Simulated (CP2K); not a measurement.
**GFN2-xTB run of C2H4Cl2 (1,1-dichloroethane)**

What is the energy change on altering one bond length of C2H4Cl2 (1,1-dichloroethane) at GFN2-xTB? 

Program for the calculation: CP2K 2026.2.

3 further runs of the same task are left out: 2 that didn't finish, 1 set aside as unsound or not needed.

## (1) The system as given

The species is C2H4Cl2 (8 atoms), meant as a singlet with charge 0. SMILES: `CC(Cl)Cl`. Geometry: relaxed at PBE0-D4/def2-TZVP.

Bond lengths: C1–C2 1.504 Å, C2–Cl3 1.777 Å, C2–Cl4 1.777 Å, C1–H5 1.090 Å, C1–H6 1.091 Å, C1–H7 1.091 Å, C2–H8 1.087 Å. Some angles: C1–C2–Cl3 110.8°, C1–C2–Cl4 110.8°, Cl3–C2–Cl4 110.4°, C1–C2–H8 112.5°, Cl3–C2–H8 106.0°, Cl4–C2–H8 106.0°, C2–C1–H5 110.4°, C2–C1–H6 109.6°, C2–C1–H7 109.6°, H5–C1–H6 109.0°.

## (2) The energy at GFN2-xTB

mol.inp reads:

```
&global
    project_name mol
    run_type ENERGY
    print_level MEDIUM
&end global

&force_eval
    method Quickstep
    &dft
        &qs
            method XTB
            eps_default 1.0E-10
            &xtb
                gfn_type TBLITE
                &tblite
                    method GFN2
                &end tblite
                check_atomic_charges F
            &end xtb
        &end qs
        &poisson
            periodic NONE
            poisson_solver ANALYTIC
        &end poisson
        &scf
            scf_guess ATOMIC
            eps_scf 1.0E-07
            max_scf 150
            added_mos 8
            &diagonalization
                algorithm STANDARD
            &end diagonalization
            &mixing
                method DIRECT_P_MIXING
                alpha 0.4
            &end mixing
            &smear ON
                method FERMI_DIRAC
                electronic_temperature [K] 300
            &end smear
        &end scf
        &print
            &moments
                periodic F
                reference COM
                max_moment 1
            &end moments
            &mo ON
                energies T
                occupation_numbers T
                ndigits 6
                &each
                    qs_scf 0
                &end each
                add_last NUMERIC
            &end mo
            &hirshfeld OFF
            &end hirshfeld
        &end print
    &end dft
    &subsys
        &cell
            abc 10.8 11.2 10.2
            periodic NONE
        &end cell
        &coord
            C      5.898225     6.538045     5.040225
            C      5.499275     5.094505     5.174105
            Cl     6.793005     4.024235     4.591375
            Cl     3.987665     4.772215     4.296635
            H      6.074775     6.787725     3.993895
            H      5.102145     7.175765     5.428335
            H      6.812335     6.719785     5.608075
            H      5.314225     4.807135     6.206105
        &end coord
    &end subsys
&end force_eval
```

Command:

```
$ OMP_NUM_THREADS=1 cp2k.psmp mol.inp > mol.out
```

Standard output:

```text
CP2K| version string:                                       CP2K version 2026.2
[...]
 GLOBAL| Method name                                                        CP2K
[...]
 GLOBAL| Run type                                                         ENERGY
[...]
                             - Atoms:                                          8
[...]
                             - Spherical basis functions:                     30
[...]
 Number of electrons:                                                         26
[...]
  *** SCF run converged in    16 steps ***
[...]
  Fermi energy:                                                -0.22978128479811
[...]
 TB_DIPOLE| Moment [Debye]          0.41578445       2.13136116       1.45143396
 TB_DIPOLE| Derivative [a.u.]       0.00000000       0.00000000       0.00000000
[...]
 ENERGY| Total FORCE_EVAL ( QS ) energy [hartree]            -15.419352046925852
[...]
```

Wall time 0.22 s (1 thread of Arm Neoverse V2, shared host).

## (3) The distorted shape

molecule.inp reads:

```
&GLOBAL
    PROJECT_NAME molecule
    RUN_TYPE ENERGY
    PRINT_LEVEL MEDIUM
&END
&FORCE_EVAL
    METHOD QS
    &DFT
        CHARGE 0
        MULTIPLICITY 1
        # Quickstep
        &QS
            METHOD XTB
            EPS_DEFAULT 1.0E-10
            &XTB
                GFN_TYPE TBLITE
                &TBLITE
                    METHOD GFN2
                &END
                CHECK_ATOMIC_CHARGES F
            &END
        &END
        &POISSON
            PERIODIC NONE
            POISSON_SOLVER ANALYTIC
        &END
        # self-consistent field
        &SCF
            SCF_GUESS ATOMIC
            EPS_SCF 1.0E-07
            MAX_SCF 150
            ADDED_MOS 8
            &DIAGONALIZATION
                ALGORITHM STANDARD
            &END
            &MIXING
                METHOD DIRECT_P_MIXING
                ALPHA 0.4
            &END
            &SMEAR ON
                METHOD FERMI_DIRAC
                ELECTRONIC_TEMPERATURE [K] 300
            &END
        &END
        # extra output
        &PRINT
            &MOMENTS
                PERIODIC F
                REFERENCE COM
                MAX_MOMENT 1
            &END
            &MO ON
                ENERGIES T
                OCCUPATION_NUMBERS T
                NDIGITS 6
                &EACH
                    QS_SCF 0
                &END
                ADD_LAST NUMERIC
            &END
            &HIRSHFELD OFF
            &END
        &END
    &END
    # atoms, cell and kinds
    &SUBSYS
        # vacuum box
        &CELL
            ABC [angstrom] 11.1 11.2 10.2
            PERIODIC NONE
        &END
        &COORD
            C      5.911098     6.538045     5.040225
            C      5.512148     5.094505     5.174105
            Cl     6.805878     4.024235     4.591375
            Cl     4.000538     4.772215     4.296635
            H      6.087648     6.787725     3.993895
            H      5.115018     7.175765     5.428335
            H      7.099462     6.774311     5.778442
            H      5.327098     4.807135     6.206105
        &END
    &END
&END
```

Command:

```
$ OMP_NUM_THREADS=1 cp2k.psmp molecule.inp > molecule.out
```

Standard output:

```text
CP2K| version string:                                       CP2K version 2026.2
[...]
 GLOBAL| Method name                                                        CP2K
[...]
 GLOBAL| Run type                                                         ENERGY
[...]
                             - Atoms:                                          8
[...]
                             - Spherical basis functions:                     30
[...]
 Number of electrons:                                                         26
[...]
  *** SCF run converged in    19 steps ***
[...]
  Fermi energy:                                                -0.23519601728487
[...]
 TB_DIPOLE| Moment [Debye]          0.24336495       2.04320150       1.33478246
 TB_DIPOLE| Derivative [a.u.]       0.00000000       0.00000000       0.00000000
[...]
 ENERGY| Total FORCE_EVAL ( QS ) energy [hartree]            -15.384151124651876
[...]
```

Run time: 0.22 s. Hardware: 1 thread of Arm Neoverse V2, shared host.

## (4) Results

At GFN2-xTB:

| quantity | value |
| --- | --- |
| first shape: total energy | -15.41935 Eh |
| first shape: dipole moment (from atomic charges alone) | 2.61 D |
| first shape: HOMO energy | -11.58 eV |
| first shape: LUMO energy | -5.36 eV |
| first shape: HOMO–LUMO gap | 6.22 eV |
| first shape: dispersion energy | -12.14 kJ/mol |
| distorted shape: total energy | -15.38415 Eh |
| distorted shape: dipole moment (from atomic charges alone) | 2.45 D |
| distorted shape: HOMO energy | -11.61 eV |
| distorted shape: LUMO energy | -5.50 eV |
| distorted shape: HOMO–LUMO gap | 6.11 eV |
| distorted shape: dispersion energy | -12.86 kJ/mol |
| energy change with the C1–H7 bond stretched from 1.091 to 1.419 Å | 0.958 eV |

In words: With the C1–H7 bond stretched from 1.091 to 1.419 Å the energy rises by 0.96 eV (92.4 kJ/mol). The first shape isn't relaxed at this level, so the change isn't measured from a minimum. The dipole (first shape) comes from point charges on the atoms alone, without atomic dipoles, so it is partial. The dipole (distorted shape) comes from point charges on the atoms alone, without atomic dipoles, so it is partial.
